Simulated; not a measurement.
Geometry optimisation, RKS PBE/6-31G.

Input:

```yaml
crystal:
  periodic: [false, false, false]
  atoms:
    - { symbol: C, position_ang: [0.7019, -1.8098, -0.5348] }
    - { symbol: C, position_ang: [-0.0773, -0.7221, -0.1422] }
    - { symbol: Cl, position_ang: [-1.8345, -0.8517, -0.2154] }
    - { symbol: O, position_ang: [0.662, 0.4128, 0.3186] }
    - { symbol: C, position_ang: [-0.2023, 1.5682, 0.44] }
    - { symbol: H, position_ang: [1.7364, -1.708, -0.5173] }
    - { symbol: H, position_ang: [0.221, -2.6738, -0.9087] }
    - { symbol: H, position_ang: [0.4984, 2.4138, 0.7367] }
    - { symbol: H, position_ang: [-0.9445, 1.4743, 1.294] }
    - { symbol: H, position_ang: [-0.678, 1.8452, -0.4678] }
basis:
  gaussian: { orbitals: "6-31G" }
hamiltonian:
  xc: pbe
relax:
  f_tol: 0.02
  max_steps: 50
```

Command:

```bash
$ dft run input.yaml --threads 1 --pin off --max-ram 2048MiB --backend cpu --events-out ev --progress --plain --runs-dir out
```

Q: Where does it end, and by what steps?

A: The forces met the threshold. Limits of this set-up: no polarisation functions. After 10 steps the energy has fallen by 0.560 eV; H9 moved furthest, 0.61 Å.

```tsv
step	energy less start (eV)	largest force component (eV/Å)	accepted
0	0.0000	4.410	yes
1	-0.4084	2.142	yes
2	-0.4605	0.918	yes
3	-0.5212	0.293	yes
4	-0.5370	0.209	yes
5	-0.5461	0.209	yes
6	-0.5536	0.232	yes
7	-0.5545	0.154	yes
8	-0.5587	0.125	yes
9	-0.5598	0.045	yes
10	-0.5599	0.015	yes
```

```xyz
10
Properties=species:S:1:pos:R:3
C 0.661 -1.704 -0.652
C -0.047 -0.800 0.038
Cl -1.873 -1.073 0.325
O 0.478 0.299 0.654
C -0.164 1.609 0.406
H 1.722 -1.523 -0.835
H 0.210 -2.627 -1.013
H 0.429 2.322 0.991
H -1.207 1.591 0.757
H -0.126 1.854 -0.668
```

Whether the end is a true minimum wasn't checked by a vibrational analysis.

Time of the run: 56 s on 1 thread of Arm Neoverse N1, with other jobs on the host, peak memory 0.13 GiB.
